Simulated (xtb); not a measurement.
xtb input (GFN2-xTB):

```bash
xtb mol.xyz --gfn 2 --sp --chrg 1 --uhf 1
```
mol.xyz:
```
5

F     -1.07548335    -0.31432039    -0.00990984
C     -0.01550143     0.40315107     0.03875512
F      1.09632475    -0.22770926    -0.04219575
H     -0.03196128     1.15138784     0.93877589
H     -0.06260276     1.30797255    -0.70235629
```

End of the output:

```
         :::::::::::::::::::::::::::::::::::::::::::::::::::::
         ::                     SUMMARY                     ::
         :::::::::::::::::::::::::::::::::::::::::::::::::::::
         :: total energy             -11.988298253575 Eh    ::
         :: gradient norm              0.043294232306 Eh/a0 ::
         :: HOMO-LUMO gap             13.169269717184 eV    ::
         ::.................................................::
         :: SCC energy               -12.041807689061 Eh    ::
         :: -> isotropic ES            0.170977296818 Eh    ::
         :: -> anisotropic ES          0.000640267071 Eh    ::
         :: -> anisotropic XC         -0.007856295996 Eh    ::
         :: -> dispersion             -0.000692320001 Eh    ::
         :: repulsion energy           0.053509435487 Eh    ::
         :: add. restraining           0.000000000000 Eh    ::
         :: total charge               1.000000000000 e     ::
         :::::::::::::::::::::::::::::::::::::::::::::::::::::

           -------------------------------------------------
          |                Property Printout                |
           -------------------------------------------------

    * Orbital Energies and Occupations

         #    Occupation            Energy/Eh            Energy/eV
      -------------------------------------------------------------
         1        2.0000           -1.1847041             -32.2374
         2        2.0000           -1.1775995             -32.0441
         3        2.0000           -0.9759780             -26.5577
         4        2.0000           -0.9251566             -25.1748
         5        2.0000           -0.9248769             -25.1672
         6        2.0000           -0.9146635             -24.8893
         7        2.0000           -0.8459258             -23.0188
         8        2.0000           -0.8383740             -22.8133
         9        2.0000           -0.8230202             -22.3955
        10        1.0000           -0.7582279             -20.6324 (HOMO)
        11                         -0.2742661              -7.4632 (LUMO)
        12                         -0.2473078              -6.7296
        13                         -0.1189994              -3.2381
        14                         -0.0792774              -2.1572
      -------------------------------------------------------------
                  HL-Gap            0.4839618 Eh           13.1693 eV
             Fermi-level           -0.6534355 Eh          -17.7809 eV

     #   Z          covCN         q      C6AA      α(0)
Note: The following floating-point exceptions are signalling: IEEE_UNDERFLOW_FLAG IEEE_DENORMAL
normal termination of xtb
     1   9 F        0.787     0.049     8.959     3.536
     2   6 C        3.377     0.287    19.492     6.885
     3   9 F        0.787     0.049     8.959     3.536
     4   1 H        0.904     0.308     0.687     1.297
     5   1 H        0.904     0.308     0.687     1.297

 Mol. C6AA /au·bohr⁶  :        143.004396
 Mol. C8AA /au·bohr⁸  :       2898.435083
 Mol. α(0) /au        :         16.549184

Wiberg/Mayer (AO) data.
largest (>0.10) Wiberg bond orders for each atom

 ---------------------------------------------------------------------------
     #   Z sym  total        # sym  WBO       # sym  WBO       # sym  WBO
 ---------------------------------------------------------------------------
     1   9 F    1.440 --     2 C    1.175     3 F    0.172
     2   6 C    3.798 --     1 F    1.175     3 F    1.175     5 H    0.725
                             4 H    0.725
     3   9 F    1.440 --     2 C    1.175     1 F    0.172
     4   1 H    0.882 --     2 C    0.725
     5   1 H    0.882 --     2 C    0.725
 ---------------------------------------------------------------------------

Topologies differ in total number of bonds
Writing topology from bond orders to xtbtopo.mol

molecular dipole:
                 x           y           z       tot (Debye)
 q only:       -0.061       1.599       0.154
   full:       -0.067       1.730       0.166       4.421
molecular quadrupole (traceless):
                xx          xy          yy          xz          yz          zz
 q only:       -2.105      -0.182       2.566       0.013       0.295      -0.461
  q+dip:       -4.303      -0.298       3.234       0.072       0.214       1.069
   full:       -3.896      -0.269       2.902       0.065       0.189       0.993

           -------------------------------------------------
          | TOTAL ENERGY              -11.988298253575 Eh   |
          | GRADIENT NORM               0.043294232306 Eh/α |
          | HOMO-LUMO GAP              13.169269717184 eV   |
           -------------------------------------------------

------------------------------------------------------------------------
------------------------------------------------------------------------
 total:
 SCF:
```
